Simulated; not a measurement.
Input (r2SCANh/def2-TZVPD):

Input:
```yaml
crystal:
  periodic: [false, false, false]
  atoms:
    - {symbol: F, position_ang: [-0.00000000, -0.00000000, -0.69824324]}
    - {symbol: F, position_ang: [0.00000000, 0.00000000, 0.69824324]}
basis:
  gaussian:
    orbitals: def2-TZVPD
hamiltonian:
  xc: {name: r2SCANh}
output: {forces: true}
```

Output:

```
Functional definition: r2SCANh
integrals: 0.01 GiB planned
394 factors; their error is unknown
mean field: 0.16 GiB planned
mean field evaluation 1: about -5428.5453 eV, gradient 1.5e1 eV
mean field evaluation 2: about -5428.7006 eV, gradient 7.6e0 eV
mean field evaluation 4: about -5428.7654 eV, gradient 4.1e-1 eV
mean field evaluation 8: about -5428.7664 eV, gradient 8.5e-4 eV
mean field -5428.76640578 eV, -199.5034856624 hartree, gradient 1.3e-5 eV, S^2 0.000000; 0 other end points of the search recorded, 0 dependent functions left out
the calculation of the forces begins
reference -5428.76641756 eV, -199.5034860954 hartree; 9, 9 occupied and 71, 71 virtual orbitals, 394 factors
Total energy: -5428.76641756 eV, -199.5034860954 hartree
Atom 0 at    -0.000000    -0.000000    -0.698243 Å, force    -0.000000    -0.000000     0.419626 eV/Å
Atom 1 at     0.000000     0.000000     0.698243 Å, force     0.000000     0.000000    -0.419626 eV/Å
Dipole moment:    -0.000000    -0.000000    -0.000000 e Å
```
